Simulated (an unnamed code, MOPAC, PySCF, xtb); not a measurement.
Noncovalent pair: HCl (SMILES Cl) (first 2 atoms) with H2S (SMILES S); geometry from B3LYP-D3(BJ)/def2-TZVP, rigid monomers moved along the line of their centres of mass till H2···S3 is 3.34 Å.
(charge 0, multiplicity 1):
```xyz
5

Cl     0.55359     0.18616    -0.62661
H      0.47257     0.34889     0.66054
S      0.20649     0.47764     3.99007
H     -0.92468    -0.24666     3.96723
H      0.97651    -0.61378     4.13341
```

| level | interaction energy (kcal/mol) | minus MP2/CBS(aug-cc-pV(T+d)Z, aug-cc-pV(Q+d)Z) + ΔCCSD(T)/aug-cc-pV(T+d)Z | cost |
|---|---|---|---|
| PM7 | -1.32 | 0.50 | - |
| GFN2-xTB | -1.22 | 0.60 | - |
| HF/STO-3G (no counterpoise) | -0.79 | 1.02 | - |
| HF/6-31G* | -1.43 | 0.39 | - |
| HF/aug-cc-pV(Q+d)Z | -1.28 | 0.54 | - |
| PBE-D3(BJ)/def2-TZVPPD | -2.20 | -0.38 | ×1 |
| B3LYP/6-311+G** (no counterpoise) | -1.77 | 0.05 | - |
| B3LYP/LANL2DZ (no counterpoise) | -1.85 | -0.03 | - |
| B3LYP-D4/def2-TZVPPD | -1.89 | -0.07 | ×1 |
| M06-2X/6-31G* (no counterpoise) | -1.94 | -0.12 | - |
| MP2/6-31G* (no counterpoise) | -1.91 | -0.09 | - |
| SCS-MP2/aug-cc-pV(T+d)Z | -1.70 | 0.12 | - |
| SCS-MP2/aug-cc-pV(Q+d)Z | -1.73 | 0.09 | - |
| MP2/CBS(aug-cc-pV(T+d)Z, aug-cc-pV(Q+d)Z) + ΔCCSD(T)/aug-cc-pV(T+d)Z | -1.82 | 0.00 | ×20 |

 The comparison column counts from a level with limits of its own.

The rows run from -2.20 (PBE-D3(BJ)/def2-TZVPPD) to -0.79 kcal/mol (HF/STO-3G (no counterpoise)).

Interaction energies are E(AB) − E(A) − E(B) at the monomers' geometry in the complex; basis-set methods are counterpoise corrected. Rows marked so take none.

Cores are frozen in the correlated methods. CBS: X⁻³ extrapolation of the correlation energy, Hartree–Fock from the larger set. Rows in 6-311+G**, 6-31G*, LANL2DZ, STO-3G carry no dispersion term and start afresh at each structure (6-31G* with six Cartesian d functions). MP2/6-31G* freezes PySCF's default core. LANL2DZ brings its own core potentials from Na on. The state that PM7 reach isn't checked; PM7 holds dispersion and hydrogen-bond terms.

Run with the unnamed code with Gaussian orbitals; MOPAC for PM7 (differences of heats of formation); PySCF for 6-311+G** rows, 6-31G* rows, LANL2DZ rows, STO-3G rows, the dispersion terms; xtb for the GFN methods. Values without a source in brackets are computed.

Costs are rough ratios of core time to PBE/def2-TZVPPD (about 4 s over the structures, on one shared machine); a dash marks a level with no comparable run of its own.
